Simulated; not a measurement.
Input file:

```yaml
crystal:
  periodic: [false, false, false]
  atoms:
    - {symbol: H, position_ang: [0.000000, 0.000000, -1.191333]}
    - {symbol: H, position_ang: [0.000000, 0.000000, -0.124333]}
    - {symbol: Si, position_ang: [0.000000, 0.000000, 1.315667]}
basis:
  gaussian: {orbitals: cc-pVTZ}
magnetization: {spin_polarized: false, initial_magnetization: 2}
correlation: {method: fic_mrcisd_q, electrons: outside_noble_gas, active_space: {window: {electrons: 4, orbitals: 4}}}
```

```sh
$ dft run in.yaml --threads 2 --pin off --events-out ev --progress --plain --max-ram 34560MiB --backend cuda --devices 0, --max-vram 37GiB
```

Output:

```
355 factors; integrals over basis functions are off by at most 1.5e-3 eV
mean field evaluation 1: about -7887.9653 eV, gradient 7.3e0 eV
mean field evaluation 2: about -7887.9670 eV, gradient 7.3e0 eV
mean field evaluation 4: about -7888.3830 eV, gradient 5.9e-1 eV
mean field evaluation 8: about -7888.3846 eV, gradient 3.0e-4 eV
mean field evaluation 16: about -7888.6685 eV, gradient 4.9e-4 eV
mean field evaluation 32: about -7888.6685 eV, gradient 4.6e-7 eV
mean field -7888.66845952 eV, -289.9032187558 hartree, gradient 4.3e-6 eV, S^2 2.000000; 5 other end points of the search recorded, 0 dependent functions left out
reference -7888.66845952 eV, -289.9032187558 hartree; 9, 7 occupied and 53, 55 virtual orbitals, 355 factors
state -7889.25325802 eV, -289.9247097045 hartree
contracted CI cycle   1: correlation 0.00000000 eV, 0.0000000000 hartree, residual 1.27e1 eV
contracted CI cycle   2: correlation -2.79971988 eV, -0.1028878080 hartree, residual 2.69e0 eV
contracted CI cycle   3: correlation -2.92864266 eV, -0.1076256327 hartree, residual 8.89e-1 eV
contracted CI cycle   4: correlation -2.94474503 eV, -0.1082173838 hartree, residual 3.52e-1 eV
...
contracted CI cycle  12: correlation -2.93992787 eV, -0.1080403565 hartree, residual 4.15e-4 eV
state -7889.14831906 eV, -289.9208532685 hartree; corrected -7892.33542620 eV, -290.0379772958 hartree
state -7889.25325802 eV, -289.9247097045 hartree; corrected -7892.44112698 eV, -290.0418617276 hartree
state -7889.15775194 eV, -289.9211999206 hartree
contracted CI cycle   1: correlation 0.00000000 eV, 0.0000000000 hartree, residual 1.33e1 eV
contracted CI cycle   2: correlation -2.77186673 eV, -0.1018642233 hartree, residual 2.60e0 eV
contracted CI cycle   3: correlation -2.89131447 eV, -0.1062538468 hartree, residual 7.03e-1 eV
contracted CI cycle   4: correlation -2.90083035 eV, -0.1066035491 hartree, residual 2.28e-1 eV
contracted CI cycle   5: correlation -2.90174829 eV, -0.1066372826 hartree, residual 6.88e-2 eV
contracted CI cycle   6: correlation -2.90183499 eV, -0.1066404688 hartree, residual 2.19e-2 eV
contracted CI cycle   7: correlation -2.90184288 eV, -0.1066407589 hartree, residual 6.95e-3 eV
contracted CI cycle   8: correlation -2.90184372 eV, -0.1066407898 hartree, residual 2.38e-3 eV
contracted CI cycle   9: correlation -2.90184383 eV, -0.1066407937 hartree, residual 8.57e-4 eV
state -7889.15775194 eV, -289.9211999206 hartree; corrected -7892.27712718 eV, -290.0358348462 hartree
state -7889.25325802 eV, -289.9247097045 hartree; corrected -7892.44112698 eV, -290.0418617276 hartree
the orbitals are reached from a further start. From the first start the search ends at -7889.14831439 eV, -289.9208530969 hartree
Total energy: -7892.44112698 eV, -290.0418617276 hartree
```

Natural occupations: 1.8927 1.0000 1.0000 0.1073.

For the same geometry and basis full CI lies 6.4 meV higher.

Ran on 2 threads of AMD EPYC 7R13 with a shared H100 80 GB, shared host: 1.9 s wall, 0.84 GiB peak host memory.
